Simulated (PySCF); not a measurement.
Isomers of C4H9FS, one GFN2-xTB conformer each. Single-point energies are computed at PBE0/pcSseg-1 (PySCF, gas phase, no added dispersion term), electronic only.

```json
{"SMILES": "CCCSCF", "GFN2-xTB relative energy (kcal/mol)": "2.6"}
{"SMILES": "CCS[C@H](C)F", "GFN2-xTB relative energy (kcal/mol)": "0.0"}
```

Conformers: `[CH3:1][CH2:2][CH2:3][S:4][CH2:5][F:6]` with C1–C2–C3–S4 178°, C2–C3–S4–C5 80°, C3–S4–C5–F6 66°; `[CH3:1][CH2:2][S:3][C@H:4]([CH3:5])[F:6]` with C1–C2–S3–C4 -76°, C2–S3–C4–C5 -163°.

Problem. What does PBE0/pcSseg-1 give for the same structures?

Solution. 
```tsv
SMILES	PBE0/pcSseg-1 E (Eh)	PBE0/pcSseg-1 (kcal/mol)	GFN2-xTB (kcal/mol)	point group
CCS[C@H](C)F	-655.40306	0.0	0.0	C1
CCCSCF	-655.39563	4.7	2.6	C1
```

Both levels put the same isomer lowest. 

Problem. Which frontier levels, dipoles and rotational constants go with these structures?

Solution. 
```tsv
SMILES	HOMO (eV, PBE0/pcSseg-1)	LUMO (eV)	dipole (D)	A, B, C (MHz)
CCS[C@H](C)F	-6.77	0.91	1.75	4686, 1903, 1491
CCCSCF	-6.82	0.91	1.88	4805, 1424, 1232
```

Time and hardware: of two timed runs behind this (PBE0/pcSseg-1 NMR shielding; inputs of 15 atoms), the shorter took 15 s of wall time and the longer 19 s, on one thread of Arm Neoverse V1 (where recorded). Some hosts were shared with other jobs, which can slow a run.
